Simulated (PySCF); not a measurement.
## Structure elucidation problem

The spectra below were simulated for a compound C₃H₃NO.

1H NMR (600 MHz, computed): δ 2.44 (s, 3H).

13C{1H} NMR (computed): δ 183.3 (C), 118.9 (C), 35.2 (CH3).

Equivalent nuclei averaged, non-relativistic, gas phase, a single conformation. PBE0-D3(BJ)/def2-TZVP structure; B97-2/pcSseg-2 with gauge-including orbitals; PySCF.

Shifts are taken against calculated references (same method and geometry level): 1H and 13C vs TMS.

Choose the structure that fits.
A. CC(=O)C#N
B. c1cocn1
C. c1cnoc1

## Answers

A. 

Rings plus π bonds: 3 (no ring in the answer). 3 carbon signals for 3 carbons: no two carbons are equivalent. Carbon types of the structure: 2 × C, 1 × CH3, which accounts for all hydrogens. δC 183.3: acyl cyanide carbonyl carbon. δC 118.9: nitrile carbon; C≡N carbons fall here, among the sp2 signals but without a proton. δC 35.2: methyl carbon α to a carbonyl; α to the electron-withdrawing carbonyl group. δH 2.44: hydrogen on a methyl carbon α to a carbonyl; α to C=O.

The others: c1cocn1 would give 3 signals for carbon-bound and other non-exchanging H, not 1; c1cnoc1 would give 3 signals for carbon-bound and other non-exchanging H, not 1.

Shifts are as computed. Against solution values, carbons near 30 ppm lie about +3 ppm off and those near 130 ppm about +7 ppm. Of 1211 compounds with measured shifts, 218 miss one by over three times the rms of a fit or turn the order of signals round; such compounds aren't used in these exercises.

Time and hardware: 3 timed runs behind this (B97-2/pcSseg-2 NMR shielding; inputs of 8 atoms) took 13 to 26 s of wall time each, on one thread of various AMD EPYC and Arm Neoverse processors. The hosts were shared with other jobs.
